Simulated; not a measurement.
fcc Al, treated with PBE (plane waves, PAW).

A relaxed, unreconstructed slab of the (311) face has 11 atoms, two equal faces of 13.538 Å² each and an energy of -5910.9275 eV. A bulk cell of 11 atoms with the same orientation and in-plane k mesh has -5912.5372 eV. Energies are extrapolated to zero smearing.

Settings: plane-wave cutoff 500 eV, 20×20×1 k mesh (along the axes of the cell as run), Fermi–Dirac smearing 0.1 eV, scalar-relativistic PAW data made under PBE.

Worked out: γ = (E_slab − N E_bulk per atom)/2A = [-5910.9275 − 11 × (-5912.5372/11)]/(2 × 13.538) = 0.0595 eV/Å². With 16.022 J/m² per eV/Å² this is 0.95 J/m², or 0.80 eV per surface cell and face.

The program is a first-principles code.
